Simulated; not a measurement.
Input for the program: R-CCSD(T)/aug-cc-pVDZ on H2O (SMILES O) with ghost functions, monomers drawn apart or pushed together.

Input:
```yaml
crystal:
  periodic: [false, false, false]
  atoms:
    - {symbol: O, position_ang: [-0.12139854, -0.06330217, 0.58278213]}
    - {symbol: H, position_ang: [0.00780982, 0.63656445, -0.06439309]}
    - {symbol: H, position_ang: [-0.47988093, 0.37229124, 1.36722086]}
basis:
  gaussian:
    orbitals: aug-cc-pVDZ
    ghost_atoms:
      - {symbol: C, position_ang: [0.45189836, -0.31402769, 3.60877839]}
      - {symbol: F, position_ang: [-0.48378331, 0.62504944, 3.15006043]}
      - {symbol: H, position_ang: [-0.07974566, -1.06698540, 4.18932993]}
      - {symbol: H, position_ang: [0.93419792, -0.76298065, 2.74204070]}
      - {symbol: H, position_ang: [1.17780314, 0.20782897, 4.23133393]}
magnetization: {spin_polarized: false}
correlation: {method: ccsd_t, electrons: outside_noble_gas}
scf: {lower_state_search: off}
```

The log:

```
WARN dft: RAYON_NUM_THREADS=2 ignored (pool sized by the plan → 2); use --threads N
Functional definition: HF
these checks for a lower state are left out or cut short: stability, starts, cluster_reference, orbital_swaps, neighbouring_geometries, increment
integrals: 0.16 GiB planned
886 factors; integrals over basis functions are off by at most 1.2e-3 eV
mean field: 0.16 GiB planned
mean field evaluation 1: about -2067.3171 eV, gradient 3.3e1 eV
mean field evaluation 2: about -2067.3165 eV, gradient 3.3e1 eV
mean field evaluation 4: about -2069.1784 eV, gradient 1.5e0 eV
mean field evaluation 8: about -2069.1861 eV, gradient 5.9e-4 eV
mean field -2069.18611726 eV, -76.0411872645 hartree, gradient 2.1e-6 eV, S^2 0.000000; 0 other end points of the search recorded, 0 dependent functions left out
1 core orbitals not correlated
reference -2069.18611726 eV, -76.0411872645 hartree; 4, 4 occupied and 109, 109 virtual orbitals, 886 factors
second order -5.99746765 eV of doubles, -0.00000000 eV of singles
coupled cluster: 0.47 GiB planned
cycle   1  -6.05265923 eV  change   -5.5e-2 eV  update   5.2e-2
cycle   2  -6.17355505 eV  change   -1.2e-1 eV  update   1.4e-2
cycle   3  -6.20968089 eV  change   -3.6e-2 eV  update   7.1e-3
cycle   4  -6.20748185 eV  change    2.2e-3 eV  update   1.3e-3
cycle   5  -6.20706471 eV  change    4.2e-4 eV  update   4.8e-4
cycle   6  -6.20721269 eV  change   -1.5e-4 eV  update   1.4e-4
cycle   7  -6.20718534 eV  change    2.7e-5 eV  update   4.7e-5
cycle   8  -6.20716483 eV  change    2.1e-5 eV  update   1.5e-5
cycle   9  -6.20716191 eV  change    2.9e-6 eV  update   5.1e-6
perturbative correction -0.14525484 eV, -0.0053380168 hartree
Total energy: -2075.53853400 eV, -76.2746342741 hartree
Checks for a lower state left out: stability, starts, cluster_reference, orbital_swaps, neighbouring_geometries, increment
```

The calculation finished and met its thresholds.

Cost: around 3 core-seconds (rough).
